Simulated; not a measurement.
Formation enthalpy (eV/atom) of solids drawn from the class of carbides, at two levels: PBE (PAW), and PBE-D3(BJ) (plane waves, PAW).

```json
[
 {"solid": "rock-salt HfC", "PBE": "-0.918", "PBE-D3(BJ)": "-0.982"},
 {"solid": "antifluorite Be2C", "PBE": "-0.233", "PBE-D3(BJ)": "?"},
 {"solid": "rock-salt TaC", "PBE": "-0.596", "PBE-D3(BJ)": "-0.652"},
 {"solid": "hexagonal WC", "PBE": "-0.145", "PBE-D3(BJ)": "-0.189"},
 {"solid": "rock-salt NbC", "PBE": "-0.544", "PBE-D3(BJ)": "-0.590"},
 {"solid": "4H SiC", "PBE": "-0.204", "PBE-D3(BJ)": "-0.277"},
 {"solid": "rock-salt ZrC", "PBE": "-0.859", "PBE-D3(BJ)": "-0.921"},
 {"solid": "rock-salt TiC", "PBE": "-0.831", "PBE-D3(BJ)": "-0.903"}
]
```

Task: Estimate the withheld PBE-D3(BJ) value from the other rows.

Result: One way: carry over the typical difference. The differences PBE-D3(BJ) − PBE of the other rows, in order: -0.073, -0.072, -0.064, -0.062, -0.056, -0.046, -0.044; median -0.062. Antifluorite Be2C: -0.233 + (-0.062) = -0.295 eV/atom; the run gives -0.260 eV/atom. The differences spread from -0.073 to -0.044, so such an estimate is rough. Antifluorite Be2C lies outside that spread.

Of 8 rows, PBE-D3(BJ) is the larger in 0 and the smaller in 8.

Database compounds that came out metallic weren't drawn.

Run without spin polarisation: rock-salt TaC, hexagonal WC, rock-salt NbC, rock-salt HfC (PBE-D3(BJ) alone), 4H SiC (PBE-D3(BJ) alone).

Spin–orbit coupling is left out, also for the solids with elements from indium on (rock-salt HfC, rock-salt TaC, hexagonal WC); its size isn't shown.

Formation is from the elements' reference phases, gases as molecules.

The solid named is at each level's own relaxed cell; a reference phase can be a single point on another level's cell. The program's density-functional and Hartree–Fock values are scalar-relativistic unless marked +SOC, with PAW data made under PBE.
